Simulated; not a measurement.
Input (PBE0/def2-TZVP):

Input:
```yaml
crystal:
  periodic: [false, false, false]
  atoms:
    - {symbol: O, position_ang: [-0.00000000, -0.00000000, -0.60212663]}
    - {symbol: O, position_ang: [0.00000000, 0.00000000, 0.60212663]}
basis:
  gaussian:
    orbitals: def2-TZVP
hamiltonian:
  xc: {name: PBE0}
magnetization: {spin_polarized: true, initial_magnetization: 2}
relax: {f_tol: 0.003, max_steps: 100}
```

Output:

```
Functional definition: PBE0
integrals: 0.01 GiB planned
302 factors; their error is unknown
mean field: 0.13 GiB planned
mean field evaluation 1: about -4087.7149 eV, gradient 1.1e1 eV
mean field evaluation 2: about -4087.9917 eV, gradient 6.0e0 eV
mean field evaluation 4: about -4088.0949 eV, gradient 3.2e-1 eV
mean field evaluation 8: about -4088.1134 eV, gradient 6.4e-4 eV
mean field -4088.11338877 eV, -150.2353960144 hartree, gradient 1.8e-6 eV, S^2 2.009641; 0 other end points of the search recorded, 0 dependent functions left out
the calculation of the forces begins
reference -4088.11339963 eV, -150.2353964137 hartree; 9, 7 occupied and 53, 55 virtual orbitals, 302 factors
relax step   1: F+E_penalty+E_count = -4088.11338877 eV  Δ(F+E_penalty+E_count) = +0.000e0 eV  max|allowed force component| = 9.501e-1 eV/Å  Δτ_max = 0.0000 Å  (27 SCF iters, accepted)
these checks for a lower state are left out or cut short: starts, cluster_reference, orbital_swaps, neighbouring_geometries, increment
integrals: 0.01 GiB planned
302 factors; their error is unknown
mean field: 0.13 GiB planned
mean field evaluation 16: about -4088.0982 eV, gradient 7.9e-1 eV
mean field -4088.11868664 eV, -150.2355907077 hartree, gradient 2.3e-5 eV, S^2 2.009491; 0 other end points of the search recorded, 0 dependent functions left out
the calculation of the forces begins
reference -4088.11869750 eV, -150.2355911068 hartree; 9, 7 occupied and 53, 55 virtual orbitals, 302 factors
relax step   2: F+E_penalty+E_count = -4088.11868664 eV  Δ(F+E_penalty+E_count) = -5.298e-3 eV  max|allowed force component| = 1.902e-1 eV/Å  Δτ_max = 0.0046 Å  (29 SCF iters, accepted)
these checks for a lower state are left out or cut short: starts, cluster_reference, orbital_swaps, neighbouring_geometries, increment
integrals: 0.01 GiB planned
302 factors; their error is unknown
mean field: 0.13 GiB planned
mean field -4088.11889810 eV, -150.2355984787 hartree, gradient 2.4e-5 eV, S^2 2.009454; 0 other end points of the search recorded, 0 dependent functions left out
the calculation of the forces begins
reference -4088.11890896 eV, -150.2355988777 hartree; 9, 7 occupied and 53, 55 virtual orbitals, 302 factors
relax step   3: F+E_penalty+E_count = -4088.11889810 eV  Δ(F+E_penalty+E_count) = -2.115e-4 eV  max|allowed force component| = 5.604e-3 eV/Å  Δτ_max = 0.0011 Å  (30 SCF iters, accepted)
these checks for a lower state are left out or cut short: starts, cluster_reference, orbital_swaps, neighbouring_geometries, increment
integrals: 0.01 GiB planned
302 factors; their error is unknown
mean field: 0.13 GiB planned
mean field evaluation 32: about -4088.1003 eV, gradient 1.5e-1 eV
mean field -4088.11889828 eV, -150.2355984854 hartree, gradient 2.4e-5 eV, S^2 2.009455; 0 other end points of the search recorded, 0 dependent functions left out
the calculation of the forces begins
reference -4088.11890914 eV, -150.2355988844 hartree; 9, 7 occupied and 53, 55 virtual orbitals, 302 factors
relax step   4: F+E_penalty+E_count = -4088.11889828 eV  Δ(F+E_penalty+E_count) = -1.818e-7 eV  max|allowed force component| = 2.833e-5 eV/Å  Δτ_max = 0.0000 Å  (30 SCF iters, accepted)
integrals: 0.01 GiB planned
302 factors; their error is unknown
mean field: 0.13 GiB planned
mean field -4088.11889828 eV, -150.2355984854 hartree, gradient 2.4e-5 eV, S^2 2.009455; 1 other end points of the search recorded, 0 dependent functions left out
the calculation of the forces begins
reference -4088.11890914 eV, -150.2355988844 hartree; 9, 7 occupied and 53, 55 virtual orbitals, 302 factors
Total energy: -4088.11890914 eV, -150.2355988844 hartree
Atom 0 at    -0.000000    -0.000000    -0.596405 Å, force     0.000000    -0.000000     0.000028 eV/Å
Atom 1 at     0.000000     0.000000     0.596405 Å, force    -0.000000     0.000000    -0.000028 eV/Å
Dipole moment:     0.000000    -0.000000    -0.000000 e Å
```
